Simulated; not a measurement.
## Spinel ZnGa2O4

Method: r²SCAN (PAW).

Run with plane-wave cutoff 560 eV, 8×8×8 k mesh, Fermi–Dirac smearing 0.01 eV, scalar-relativistic PAW data made under PBE.

Cell (relaxed at this level):

Space group Fd-3m, origin choice 1 (No. 227); a = b = c = 8.328 Å, α = β = γ = 90.00°

```csv
atom,site,symmetry,x,y,z
Zn,8b,-43m,0.5000,0.5000,0.5000
Ga,16c,.-3m,0.1250,0.1250,0.1250
O,32e,.3m,0.3634,0.3634,0.3634
```
(The calculation used a cell of 14 atoms; values per cell refer to that cell.)

```yaml
band_gap: 3.24 eV (indirect)
smallest_direct_gap_on_the_k_points_sampled: 3.42 eV
```

Spin–orbit coupling is not included.

Static lattice: no zero-point or thermal effects.

The program is a code for electronic structure.
